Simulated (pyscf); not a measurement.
## Four-centre exchange: SnH₂ [singlet] + HCl -> SnH₂ [singlet] + HCl

Gas phase, singlet surface, charge 0. Bonds broken: Sn1–H5, H3–Cl4. Bonds formed: Sn1–H3, Cl4–H5. PySCF, gas phase, ωB97X-D3(BJ)/def2-SVP geometries. Correlated levels are frozen-core, on RHF or UHF. ΔMP2 is the change of the MP2 total energy from the triple- to the quadruple-zeta basis.

Transition state (Å):

```xyz
5

Sn     1.6843    -0.1071    -0.4982
H      1.3114     1.5250     0.0670
H     -0.7228    -0.1005    -2.0602
Cl    -0.7039    -0.6907    -0.4972
H     -0.4462    -1.2250     1.0656
```

One imaginary mode, 1779i cm⁻¹; descent along it reached the two sides named, in the forms told below.

```tsv
bond	change	reactant side (Å)	saddle	product side
Sn1–H5	breaks	1.771	2.9	3.3
H3–Cl4	breaks	1.287	1.671	3.3
Sn1–H3	forms	3.3	2.9	1.771
Cl4–H5	forms	3.3	1.672	1.287
```

Electronic energies relative to the separated reactants (kcal/mol):

```
level                             barrier  reaction energy  reverse barrier
--------------------------------  -------  ---------------  ---------------
ωB97X-D3(BJ)/def2-TZVP               76.3              0.0             76.3
PBE/def2-TZVP                        62.1              0.0             62.1
r²SCAN/def2-TZVP                     67.4              0.0             67.4
B3LYP-D3(BJ)/def2-TZVP               68.8              0.0             68.8
PBE0-D3(BJ)/def2-TZVP                70.1              0.0             70.1
M06-2X/def2-TZVP                     73.8              0.0             73.8
ωB97M-D3(BJ)/def2-TZVP               78.3              0.0             78.3
HF/def2-TZVP                        100.6              0.0            100.6
MP2/def2-QZVPP                       74.0              0.0             74.0
CCSD/def2-TZVPP                      81.2              0.0             81.2
CCSD(T)/def2-TZVPP                   76.5              0.0             76.5
CCSD(T)/def2-TZVPP + ΔMP2(QZVPP)     73.0              0.0             73.0
```

With CCSD(T)/def2-TZVPP + ΔMP2(QZVPP) energies and thermal terms (ideal gas, 1 atm, RRHO with modes under 100 cm⁻¹ raised to 100, one conformer, R ln 2 for rigid chiral ones), in kcal/mol:

| T (K) | ΔH‡ | ΔG‡ | ΔH | ΔG |
|---|---|---|---|---|
| 298 | 71.1 | 79.6 | 0.0 | 0.0 |
| 600 | 71.2 | 88.2 | 0.0 | 0.0 |
| 900 | 71.8 | 96.6 | 0.0 | 0.0 |
| 1200 | 72.4 | 104.7 | 0.0 | 0.0 |

On the reactant side the descent ends in an adduct with a Cl–Sn contact (not fully relaxed), 8.4 kcal/mol under the separated species and 84.7 kcal/mol under the saddle at ωB97X-D3(BJ)/def2-TZVP. On the product side the descent ends in an adduct with a Cl–Sn contact (not fully relaxed), 8.4 kcal/mol under the separated species and 84.7 kcal/mol under the saddle at ωB97X-D3(BJ)/def2-TZVP. The same reactants have a lower exit, to Cl–SnH: [singlet] + H₂ (barrier -2.1 kcal/mol at ωB97M-D3(BJ), against +78.3 kcal/mol here). This is the saddle that the search found; another between the same sides may lie lower. The CCSD(T) − MP2 part came from the unnamed code, without density fitting, on the same reference. The frozen core leaves the outer d or s,p core shells of the metals and heavy elements correlated in the MP2 and CC values, and def2-TZVPP describes them poorly, which can shift differences by a few kcal/mol. Elements past Kr carry the def2 core potentials, without spin-orbit coupling.
